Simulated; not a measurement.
in.yaml

```yaml
crystal:
  periodic: [false, false, false]
  atoms:
    - {symbol: O, position_ang: [0.000000, 0.000000, 0.652844]}
    - {symbol: Mg, position_ang: [0.000000, 0.000000, -3.568088]}
    - {symbol: H, position_ang: [0.000000, 0.000000, 2.915243]}
basis:
  gaussian: {orbitals: 6-31G}
magnetization: {spin_polarized: false, initial_magnetization: 1}
correlation: {method: bccd_t, electrons: outside_noble_gas}
```

```sh
$ dft run in.yaml --threads 1 --pin off --events-out ev --progress --plain --max-ram 2393MiB
```

Question: Roughly how long does this take on 1 thread of Arm Neoverse V1, shared host, and how much host memory?

Answer: 3.3 s wall and 0.17 GiB.

```
242 factors; integrals over basis functions are off by at most 3.2e-4 eV
mean field evaluation 1: about -7457.0248 eV, gradient 6.4e1 eV
mean field evaluation 2: about -7457.0248 eV, gradient 6.4e1 eV
mean field evaluation 4: about -7448.2389 eV, gradient 7.0e1 eV
mean field evaluation 8: about -7475.4330 eV, gradient 5.9e0 eV
mean field evaluation 16: about -7457.0248 eV, gradient 6.4e1 eV
mean field evaluation 32: about -7464.9212 eV, gradient 4.7e1 eV
mean field evaluation 64: about -7468.8241 eV, gradient 7.5e-7 eV
mean field evaluation 96: about -7469.2374 eV, gradient 2.3e0 eV
mean field evaluation 128: about -7476.1930 eV, gradient 6.2e-1 eV
mean field evaluation 160: about -7476.1695 eV, gradient 3.0e-5 eV
...
mean field -7476.35190446 eV, -274.7508648354 hartree, gradient 7.5e-6 eV, S^2 0.750000; 14 other end points of the search recorded, 0 dependent functions left out
...
determinant -7476.35190446 eV, -274.7508648354 hartree, with singles and doubles -7479.59520771 eV, -274.8700540317 hartree
determinant -7476.16945672 eV, -274.7441600050 hartree, with singles and doubles -7479.48233225 eV, -274.8659059351 hartree
determinant -7475.36782861 eV, -274.7147007151 hartree, with singles and doubles -7481.37333818 eV, -274.9353991210 hartree
determinant -7469.72719854 eV, -274.5074113835 hartree, with singles and doubles -7477.07692210 eV, -274.7775087423 hartree
determinant -7468.94406743 eV, -274.4786318460 hartree, with singles and doubles -7472.06432175 eV, -274.5932990773 hartree
determinant -7468.82408321 eV, -274.4742225073 hartree, with singles and doubles -7471.63777637 eV, -274.5776238236 hartree
determinant -7475.36782861 eV, -274.7147007151 hartree, with singles and doubles -7482.16582130 eV, -274.9645223386 hartree
determinant -7474.77021335 eV, -274.6927387592 hartree, with singles and doubles -7481.96704709 eV, -274.9572175213 hartree
determinant -7474.77021335 eV, -274.6927387592 hartree, with singles and doubles -7482.16970789 eV, -274.9646651682 hartree
unrestricted determinant -7479.70643346 eV, -274.8741415027 hartree, S^2 1.7194
6 core orbitals not correlated: weight in the atoms' cores, before any rotation towards them, 1.000 or more for the frozen orbitals, at most 0.000 for the correlated occupied ones
reference -7475.36782861 eV, -274.7147007151 hartree; 5, 4 occupied and 13, 14 virtual orbitals, 242 factors
second order -4.74775224 eV of doubles, -0.02394236 eV of singles
...
cycle  17  -6.87715518 eV  change    1.8e-5 eV  update   1.2e-4
cycle  18  -6.87728169 eV  change   -1.3e-4 eV  update   6.7e-5
cycle  19  -6.87724528 eV  change    3.6e-5 eV  update   4.5e-5
cycle  20  -6.87721615 eV  change    2.9e-5 eV  update   2.9e-5
cycle  21  -6.87719028 eV  change    2.6e-5 eV  update   1.5e-5
cycle  22  -6.87717263 eV  change    1.8e-5 eV  update   9.0e-6
cycle  23  -6.87716723 eV  change    5.4e-6 eV  update   6.4e-6
cycle  24  -6.87716738 eV  change   -1.5e-7 eV  update   4.5e-6
cycle  25  -6.87717226 eV  change   -4.9e-6 eV  update   3.1e-6
cycle  26  -6.87716868 eV  change    3.6e-6 eV  update   2.1e-6
perturbative correction -0.03924841 eV, -0.0014423524 hartree
WARN: these amplitudes may be one of several solutions (largest doubles amplitude 0.18, level shift 7.15 eV)
Total energy: -7482.28424570 eV, -274.9688743551 hartree
```

The determinant lies 0.98 eV above the lowest one of its kind in the log. The singles that turn the determinant into the Brueckner one have T1 = 0.239, so far that the spin and state of the result can't be checked.
